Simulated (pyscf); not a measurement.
H₂Si=S (SMILES [SiH2]=S) + H₂ (SMILES [H][H]) -> H₂S (SMILES S) + SiH₂ (SMILES [SiH2]) [singlet], a concerted two-bond exchange (singlet surface; S–Si, H–H broken, H–S, H–S formed). Single points on ωB97X-D3(BJ)/def2-SVP structures (PySCF, gas phase). Energies in kJ/mol from the separated reactants.

Small-basis levels: PySCF, no dispersion term, spherical d functions. 

### Question
Quick SVWN5/6-31G* single points give ΔE‡ = 205.5 kJ/mol and ΔE = +175.7 kJ/mol. What does ωB97M-D3(BJ)/def2-TZVP give, and how far is the quick result from it?

### Answer
ωB97M-D3(BJ)/def2-TZVP gives ΔE‡ = 264.5 kJ/mol and ΔE = +146.7 kJ/mol. SVWN5/6-31G* lies 59.0 kJ/mol under it in the barrier and 29.1 kJ/mol over it in the reaction energy, so on this step it does not hold to within 12.6 kJ/mol. ωB97M-D3(BJ)/def2-TZVP has limits of its own. On the product side the descent ends in an adduct with a S–Si contact, 91.7 kJ/mol under the separated species and 197.9 kJ/mol under the saddle at ωB97X-D3(BJ)/def2-TZVP. What is counted as broken (S–Si) persists as a longer contact in the product adduct; parting that adduct is a step of its own. At ωB97X-D3(BJ)/def2-TZVP the barrier from the zero used here is 275.1 kJ/mol. The same reactants have a lower exit, to H₃Si–SH (barrier +90.8 kJ/mol at ωB97M-D3(BJ)/def2-TZVP, against +264.5 kJ/mol here). This is the saddle that the search found; another between the same sides may lie lower.
